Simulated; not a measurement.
Born–Oppenheimer molecular dynamics of C2HN (4 atoms, charge 0, multiplicity 1). It starts at the highest image of a converged band. Of that band: The profile has 3 maxima (images 1, 4, 7) with wells between them (images 3, 5): this band takes more than one step, which may be the mechanism or a detour left from its start path. Neighbouring images differ by up to 2.0 eV, so the band resolves the path poorly. A vibrational analysis at the climbing image gives one clearly imaginary mode, 865i cm⁻¹: a first-order saddle point.

All numbers below come from RKS PBE0-D4/def2-SVP.

```yaml
ensemble: NVE (velocity Verlet)
time_step: 0.5 fs
steps_asked: 200
starting_velocities_drawn_for: 300 K
seed: 9101
```

Frames 2.5 fs apart, positions in Å, forces in eV/Å.

Velocities at 55.0 fs (Å/ps):

```
C 3.19 -9.40 14.23
C -9.48 -0.45 3.10
N 11.56 9.43 -13.75
H -85.71 -13.67 -15.42
```

```xyz
4
Properties=species:S:1:pos:R:3:forces:R:3 time_fs=55.0 energy_less_start_eV=-0.877 T=3690
C -0.146 -0.663 1.106 0.63 3.10 -5.03
C 0.705 0.052 0.037 -0.25 1.08 -2.30
N -0.552 0.080 -0.190 -2.51 -2.94 4.69
H 0.962 0.637 -0.987 2.14 -1.25 2.63
4
Properties=species:S:1:pos:R:3:forces:R:3 time_fs=57.5 energy_less_start_eV=-0.155 T=903
C -0.137 -0.679 1.129 0.46 3.20 -5.14
C 0.682 0.053 0.039 2.00 0.20 -0.70
N -0.531 0.097 -0.214 -6.02 -3.22 4.84
H 0.826 0.573 -0.957 3.56 -0.18 0.99
4
Properties=species:S:1:pos:R:3:forces:R:3 time_fs=60.0 energy_less_start_eV=-0.398 T=1849
C -0.125 -0.678 1.126 0.41 3.19 -5.03
C 0.669 0.055 0.039 1.66 -1.28 1.91
N -0.535 0.100 -0.218 -6.34 -2.99 4.56
H 0.901 0.501 -0.875 4.27 1.08 -1.44
4
Properties=species:S:1:pos:R:3:forces:R:3 time_fs=62.5 energy_less_start_eV=-1.747 T=7034
C -0.112 -0.662 1.098 0.27 2.79 -4.28
C 0.663 0.052 0.046 1.04 -0.13 -1.01
N -0.565 0.090 -0.202 -2.74 -2.21 3.67
H 1.213 0.476 -0.843 1.43 -0.45 1.62
4
Properties=species:S:1:pos:R:3:forces:R:3 time_fs=65.0 energy_less_start_eV=-2.206 T=8819
C -0.097 -0.632 1.049 -0.21 1.62 -2.40
C 0.664 0.048 0.048 1.96 0.66 -2.62
N -0.607 0.071 -0.170 0.82 -1.16 2.23
H 1.606 0.430 -0.730 -2.58 -1.13 2.79
4
Properties=species:S:1:pos:R:3:forces:R:3 time_fs=67.5 energy_less_start_eV=-2.137 T=8560
C -0.083 -0.594 0.989 -0.78 -0.31 0.62
C 0.674 0.046 0.038 2.33 0.84 -2.33
N -0.645 0.048 -0.129 2.62 0.11 0.25
H 1.856 0.323 -0.462 -4.17 -0.63 1.45
4
Properties=species:S:1:pos:R:3:forces:R:3 time_fs=70.0 energy_less_start_eV=-2.001 T=8026
C -0.072 -0.558 0.931 -1.05 -2.59 4.17
C 0.696 0.050 0.017 1.17 0.86 -1.49
N -0.674 0.024 -0.087 2.68 1.50 -2.15
H 1.870 0.179 -0.109 -2.79 0.23 -0.53
4
Properties=species:S:1:pos:R:3:forces:R:3 time_fs=72.5 energy_less_start_eV=-1.220 T=5026
C -0.068 -0.534 0.894 -1.26 -4.14 6.59
C 0.721 0.057 -0.013 -2.87 1.14 -2.00
N -0.690 0.007 -0.053 1.91 2.35 -3.77
H 1.741 0.048 0.220 2.22 0.66 -0.82
4
Properties=species:S:1:pos:R:3:forces:R:3 time_fs=75.0 energy_less_start_eV=-0.759 T=3231
C -0.069 -0.531 0.890 -1.63 -3.95 6.22
C 0.736 0.070 -0.051 -0.25 1.24 -1.32
N -0.699 0.000 -0.036 1.69 2.06 -3.47
H 1.697 -0.047 0.497 0.20 0.65 -1.43
4
Properties=species:S:1:pos:R:3:forces:R:3 time_fs=77.5 energy_less_start_eV=-0.554 T=2444
C -0.079 -0.547 0.915 -1.85 -2.21 3.58
C 0.749 0.089 -0.097 0.77 0.63 0.79
N -0.699 0.001 -0.033 2.88 0.85 -1.65
H 1.673 -0.103 0.687 -1.80 0.73 -2.73
4
Properties=species:S:1:pos:R:3:forces:R:3 time_fs=80.0 energy_less_start_eV=-0.814 T=3445
C -0.098 -0.574 0.959 -1.79 -0.20 0.69
C 0.764 0.111 -0.138 -1.24 0.44 0.94
N -0.688 0.006 -0.037 4.27 -0.48 0.32
H 1.552 -0.118 0.724 -1.24 0.24 -1.95
4
Properties=species:S:1:pos:R:3:forces:R:3 time_fs=82.5 energy_less_start_eV=-0.935 T=3910
C -0.125 -0.602 1.006 -1.40 1.30 -1.57
C 0.772 0.136 -0.177 -4.43 0.90 -1.39
N -0.658 0.009 -0.040 4.04 -1.25 1.38
H 1.371 -0.121 0.658 1.78 -0.95 1.59
```

Of the whole run (100 fs, mean temperature of the second half 4382 K): The conserved energy stayed within 1.4 meV per atom of its start (net change 0.21 meV per atom), so the integration is sound. The system heated up, since it started high on the potential surface and ran downhill. A run of 0.1 ps of so small a system gives no equilibrium averages. The orbitals stay closed-shell, which can raise the energy where a bond breaks towards radicals; this wasn't checked here.

Run time: 80 s on 1 CPU thread of a shared host.
